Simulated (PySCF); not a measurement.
Gas-phase reaction: 2 C2HF3 + 2 C4H8 (1-butene) = 3 F2 + 3 C4H6 (cyclic)

Method: PySCF energies plus ideal-gas RRHO corrections (1 bar). S°(298 K) at PBE0/def2-TZVP differs from the NASA 1993 table for C4H8 (1-butene) (-15 J/mol/K); whether the harmonic model or the table's entry is off was not settled. † marks an energy on the PBE0/def2-TZVP geometry and frequencies; other levels use their own. CCSD(T) freezes the core. All species are closed-shell singlets. CCSD(T) isn't extrapolated to the basis-set limit. The harmonic model lacks anharmonicity and excited electronic states, which grow with temperature; levels with a mode under 35 cm⁻¹ are left out. Internal rotation in C4H8 (1-butene) is treated as a harmonic vibration of one conformer, which makes the entropy rough.

ΔH° and ΔS° at 298 K: CCSD(T)/def2-SVP† 1481 kJ, 222 J/K; HF/def2-TZVP† 1663 kJ, 222 J/K; PBE/def2-SVP 1467 kJ, 220 J/K.

**Question.** With the heat capacities included, give log10 K (1 bar) at 500, 600, 800, 1600, 2500 K from CCSD(T)/def2-SVP†, HF/def2-TZVP†, PBE/def2-SVP.

**Answer.** 
```json
[
 {"T (K)": "500", "CCSD(T)/def2-SVP†": "-143.2", "HF/def2-TZVP†": "-162.3", "PBE/def2-SVP": "-141.9"},
 {"T (K)": "600", "CCSD(T)/def2-SVP†": "-117.5", "HF/def2-TZVP†": "-133.4", "PBE/def2-SVP": "-116.4"},
 {"T (K)": "800", "CCSD(T)/def2-SVP†": "-85.4", "HF/def2-TZVP†": "-97.3", "PBE/def2-SVP": "-84.6"},
 {"T (K)": "1600", "CCSD(T)/def2-SVP†": "-37.4", "HF/def2-TZVP†": "-43.4", "PBE/def2-SVP": "-37.0"},
 {"T (K)": "2500", "CCSD(T)/def2-SVP†": "-20.3", "HF/def2-TZVP†": "-24.1", "PBE/def2-SVP": "-20.1"}
]
```
